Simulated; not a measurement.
How the static dielectric constant of zinc-blende CuCl moves with the method

No measured value is used here.

```
level (code)     value  cell (Å³/atom)
---------------  -----  --------------
LDA      7.34           17.65
PBE      9.31           19.95
PBEsol   7.89           18.50
```

Each level is taken at its own relaxed cell. The program's density-functional and Hartree–Fock values are scalar-relativistic unless marked +SOC, with PAW data made under PBE.

The program is a first-principles code.
